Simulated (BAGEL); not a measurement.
**CH8Si2 (SMILES [SiH3]C[SiH3]) at B3LYP/6-31G(d) (density fitting with cc-pvqz-jkfit, spherical functions)**

Aim: the energy change on altering one bond length of CH8Si2 at B3LYP/6-31G* (density fitting with cc-pvqz-jkfit, spherical functions), from 2 runs. 

Program for the calculation: BAGEL 1.2.2.

1 further run of the same task is left out (set aside as unsound or not needed).

## 1. The structure to begin with

CH8Si2: 11 atoms, total charge 0, spin state singlet. As SMILES, `[SiH3]C[SiH3]`. The coordinates come from a PBE0-D4/def2-TZVP relaxation.

Bond lengths: Si1–C2 1.872 Å, C2–Si3 1.872 Å, Si1–H4 1.488 Å, Si1–H5 1.487 Å, Si1–H6 1.487 Å, C2–H7 1.095 Å, C2–H8 1.095 Å, Si3–H9 1.487 Å, Si3–H10 1.487 Å, Si3–H11 1.488 Å. Some angles: Si1–C2–Si3 114.4°, Si1–C2–H7 108.8°, Si1–C2–H8 108.8°, Si3–C2–H7 108.8°, Si3–C2–H8 108.8°, C2–Si1–H4 111.1°, C2–Si1–H5 110.2°, C2–Si1–H6 110.2°, C2–Si3–H9 110.2°, C2–Si3–H10 110.2°.

## 2. The energy at B3LYP/6-31G(d) (density fitting with cc-pvqz-jkfit, spherical functions)

input.json

```json
{ "bagel": [

{
  "title": "molecule",
  "basis": "6-31gs.json",
  "df_basis": "cc-pvqz-jkfit",
  "angstrom": true,
  "geometry": [
    { "atom": "Si", "xyz": [   -1.158980,    1.034720,   -0.344660 ] },
    { "atom": "C", "xyz": [   -0.286340,   -0.621440,   -0.365590 ] },
    { "atom": "Si", "xyz": [    1.335180,   -0.652340,    0.569590 ] },
    { "atom": "H", "xyz": [   -2.435800,    0.976800,   -1.106490 ] },
    { "atom": "H", "xyz": [   -0.293510,    2.078920,   -0.955560 ] },
    { "atom": "H", "xyz": [   -1.463790,    1.436810,    1.054620 ] },
    { "atom": "H", "xyz": [   -0.954100,   -1.377620,    0.060730 ] },
    { "atom": "H", "xyz": [   -0.099440,   -0.908830,   -1.405770 ] },
    { "atom": "H", "xyz": [    1.110650,   -0.304370,    1.998260 ] },
    { "atom": "H", "xyz": [    2.282060,    0.336720,   -0.011600 ] },
    { "atom": "H", "xyz": [    1.964060,   -1.999380,    0.506460 ] }
  ]
},
{
  "title": "ks",
  "xc_func": "b3lyp"
},
{
  "title": "print",
  "file": "orbitals.molden",
  "orbitals": true
}

]}
```

The basis set 6-31G* is read from a file made from the Basis Set Exchange's data (not shown).

Run with:

```console
$ BAGEL_NUM_THREADS=1 BAGEL input.json > input.out
```

What it wrote:

```text
* using 1 threads per process

  ===============================================================
  ===============================================================

  *** Geometry ***

  { "atom" : "Si", "xyz" : [     -2.190155,      1.955337,     -0.651313 ] },
  { "atom" : "C", "xyz" : [     -0.541104,     -1.174351,     -0.690865 ] },
  { "atom" : "Si", "xyz" : [      2.523125,     -1.232744,      1.076369 ] },
  { "atom" : "H", "xyz" : [     -4.602995,      1.845884,     -2.090963 ] },
  { "atom" : "H", "xyz" : [     -0.554654,      3.928589,     -1.805747 ] },
  { "atom" : "H", "xyz" : [     -2.766162,      2.715177,      1.992943 ] },
  { "atom" : "H", "xyz" : [     -1.802988,     -2.603325,      0.114763 ] },
  { "atom" : "H", "xyz" : [     -0.187914,     -1.717440,     -2.656520 ] },
  { "atom" : "H", "xyz" : [      2.098824,     -0.575176,      3.776164 ] },
  { "atom" : "H", "xyz" : [      4.312468,      0.636309,     -0.021921 ] },
  { "atom" : "H", "xyz" : [      3.711535,     -3.778281,      0.957071 ] },

  Number of auxiliary basis functions:      810

  Since a DF basis is specified, we compute 2- and 3-index integrals:
    o Being stored without compression. Storage requirement is 0.028 GB

  Number of basis functions:       66
  Number of electrons      :       42

    * METHOD: MOLECULE                             0.98

  *** Kohn-Sham DFT ***

    * Removing 19379 points whose weight is below 1.00e-10
    * Grid points: 144587

  === Nuclear Repulsion ===
   151.5299506615

       - DIIS with orbital gradients will be used.

  === KS iteration (b3lyp / 6-31gs.json) ===
      0       -596.82780520          0.15129430           0.70
      1       -605.14010471          0.07594849           0.58
      2       -588.40448564          0.15791316           0.54
      3       -609.96658367          0.15683312           0.57
      4       -608.70635690          0.14332868           0.60
      5       -611.57453474          0.14972488           0.61
      6       -611.84289061          0.14974283           0.61
      7       -606.83571467          0.07643090           0.48
      8       -607.67699137          0.14903995           0.46
      9       -607.79617048          0.14852683           0.45
     10       -607.93990649          0.14783279           0.50
     11       -607.94408445          0.14912431           0.59
     12       -607.87153378          0.14998711           0.66
     13       -607.16320672          0.07893999           0.55
     14       -611.73368481          0.13655401           0.63
     15       -611.26448508          0.13688220           0.63
     16       -611.28952299          0.13755076           0.60
     17       -610.18625516          0.13662603           0.49
     18       -610.54490462          0.13495018           0.47
     19       -607.12810749          0.08263810           0.55
     20       -614.17099136          0.12046549           0.58
     21       -615.71080633          0.12235323           0.57
     22       -614.70972154          0.12332052           0.58
     23       -612.53445575          0.11875476           0.63
     24       -617.68598753          0.10797981           0.56
     25       -606.20129521          0.10212552           0.45
     26       -610.97679041          0.08959513           0.47
     27       -621.64136736          0.02561865           0.46
     28       -621.85049043          0.01101936           0.56
     29       -621.89256754          0.00385095           0.64
     30       -621.89905665          0.00210070           0.54
     31       -621.90064741          0.00037200           0.57
     32       -621.90071137          0.00010483           0.56
     33       -621.90071508          0.00001451           0.54
     34       -621.90071517          0.00000297           0.50
     35       -621.90071518          0.00000056           0.66
     36       -621.90071518          0.00000014           0.74
     37       -621.90071518          0.00000004           0.72
     38       -621.90071518          0.00000001           0.62
    * SCF iteration converged.

    * Permanent dipole moment:
           (    0.127329,     0.276377,     0.162559) a.u.

    * METHOD: KS                                  23.23

    * METHOD: PRINT                                0.01

  ===============================================================
```

It took 26 s on 1 thread of Intel Xeon 6975P-C (Granite Rapids), shared host; peak memory 0.48 GiB.

## 3. The distorted shape

calc.json

```json
{ "bagel" : [

{
  "title" : "molecule",
  "basis" : "6-31gs.json",
  "df_basis" : "cc-pvqz-jkfit",
  "angstrom" : true,
  "geometry" : [
    { "atom" : "Si", "xyz" : [      -0.793215,       0.552222,      -2.023762 ] },
    { "atom" : "C", "xyz" : [       0.079425,      -1.103938,      -2.044692 ] },
    { "atom" : "Si", "xyz" : [       1.700945,      -1.134838,      -1.109512 ] },
    { "atom" : "H", "xyz" : [      -2.070035,       0.494302,      -2.785592 ] },
    { "atom" : "H", "xyz" : [       0.072255,       1.596422,      -2.634662 ] },
    { "atom" : "H", "xyz" : [      -1.463790,       1.436810,       1.054620 ] },
    { "atom" : "H", "xyz" : [      -0.588335,      -1.860118,      -1.618372 ] },
    { "atom" : "H", "xyz" : [       0.266325,      -1.391328,      -3.084872 ] },
    { "atom" : "H", "xyz" : [       1.476415,      -0.786868,       0.319158 ] },
    { "atom" : "H", "xyz" : [       2.647825,      -0.145778,      -1.690702 ] },
    { "atom" : "H", "xyz" : [       2.329825,      -2.481878,      -1.172642 ] }
  ]
},

{
  "title" : "ks",
  "xc_func" : "b3lyp"
},

{
  "title" : "print",
  "file" : "orbitals.molden",
  "orbitals" : true
}

]}
```

The basis set 6-31G* is read from a file made from the Basis Set Exchange's data (not shown).

Run with:

```console
$ BAGEL_NUM_THREADS=1 BAGEL calc.json > calc.out
```

What it wrote:

```text
* using 1 threads per process

  ===============================================================
  ===============================================================

  *** Geometry ***

  { "atom" : "Si", "xyz" : [     -1.498959,      1.043548,     -3.824356 ] },
  { "atom" : "C", "xyz" : [      0.150091,     -2.086140,     -3.863908 ] },
  { "atom" : "Si", "xyz" : [      3.214320,     -2.144533,     -2.096674 ] },
  { "atom" : "H", "xyz" : [     -3.911799,      0.934095,     -5.264006 ] },
  { "atom" : "H", "xyz" : [      0.136542,      3.016800,     -4.978790 ] },
  { "atom" : "H", "xyz" : [     -2.766162,      2.715177,      1.992943 ] },
  { "atom" : "H", "xyz" : [     -1.111792,     -3.515114,     -3.058280 ] },
  { "atom" : "H", "xyz" : [      0.503281,     -2.629229,     -5.829563 ] },
  { "atom" : "H", "xyz" : [      2.790020,     -1.486965,      0.603121 ] },
  { "atom" : "H", "xyz" : [      5.003664,     -0.275480,     -3.194964 ] },
  { "atom" : "H", "xyz" : [      4.402731,     -4.690070,     -2.215972 ] },

  Number of auxiliary basis functions:      810

  Since a DF basis is specified, we compute 2- and 3-index integrals:
    o Being stored without compression. Storage requirement is 0.028 GB

  Number of basis functions:       66
  Number of electrons      :       42

    * METHOD: MOLECULE                             1.00

  *** Kohn-Sham DFT ***

    * Removing 18325 points whose weight is below 1.00e-10
    * Grid points: 145641

  === Nuclear Repulsion ===
   147.5669417800

       - DIIS with orbital gradients will be used.

  === KS iteration (b3lyp / 6-31gs.json) ===
      0       -596.53060022          0.14893049           0.56
      1       -605.04637784          0.07389844           0.60
      2       -589.00283661          0.18500576           0.48
      3       -602.01471777          0.15375747           0.60
      4       -604.88846123          0.15180922           0.65
      5       -605.93751891          0.14798240           0.49
      6       -606.93402612          0.14911349           0.46
      7       -605.55250476          0.07807805           0.45
      8       -606.08498872          0.12908247           0.49
      9       -612.62646772          0.11132348           0.51
     10       -611.36110144          0.12056350           0.51
     11       -611.26045602          0.11962433           0.49
     12       -611.50058647          0.12718265           0.46
     13       -593.78013366          0.13225775           0.45
     14       -612.91567256          0.09238977           0.60
     15       -619.11719175          0.05578161           0.60
     16       -621.50637633          0.01908756           0.58
     17       -621.45543289          0.01256760           0.50
     18       -621.57780413          0.01057144           0.50
     19       -621.73803068          0.00102250           0.48
     20       -621.73747874          0.00129141           0.46
     21       -621.73724843          0.00141813           0.67
     22       -621.73641301          0.00176196           0.74
     23       -621.73831734          0.00079312           0.69
     24       -621.73877426          0.00005545           0.77
     25       -621.73877575          0.00001412           0.77
     26       -621.73877584          0.00000417           0.67
     27       -621.73877586          0.00000069           0.68
     28       -621.73877586          0.00000007           0.68
     29       -621.73877586          0.00000004           0.59
     30       -621.73877586          0.00000001           0.58
     31       -621.73877586          0.00000001           0.57
    * SCF iteration converged.

    * Permanent dipole moment:
           (   -0.176727,     0.643389,     1.033138) a.u.

    * METHOD: KS                                  19.31

    * METHOD: PRINT                                0.01

  ===============================================================
```

It took 23 s on 1 thread of Intel Xeon 6975P-C (Granite Rapids), shared host; peak memory 0.48 GiB.

## 4. Results

Level: B3LYP/6-31G* (density fitting with cc-pvqz-jkfit, spherical functions).

```
                                                          quantity          value
                                         first shape: total energy  -621.90072 Eh
                                        first shape: dipole moment         0.88 D
                                          first shape: HOMO energy       -8.45 eV
                                          first shape: LUMO energy        0.58 eV
                                        first shape: HOMO–LUMO gap        9.04 eV
                                     distorted shape: total energy  -621.73878 Eh
                                    distorted shape: dipole moment         3.13 D
                                      distorted shape: HOMO energy       -6.04 eV
                                      distorted shape: LUMO energy       -3.50 eV
                                    distorted shape: HOMO–LUMO gap        2.53 eV
energy change with the Si1–H6 bond stretched from 1.487 to 3.272 Å       4.407 eV
```

What this shows: One bond (distorted shape) is far stretched, which a spin-restricted single reference describes badly; a broken-symmetry solution may lie lower. With the Si1–H6 bond stretched from 1.487 to 3.272 Å the energy rises by 4.41 eV (425 kJ/mol). The first shape isn't relaxed at this level, so the change isn't measured from a minimum. A restricted reference can't describe the breaking bond well at this length.
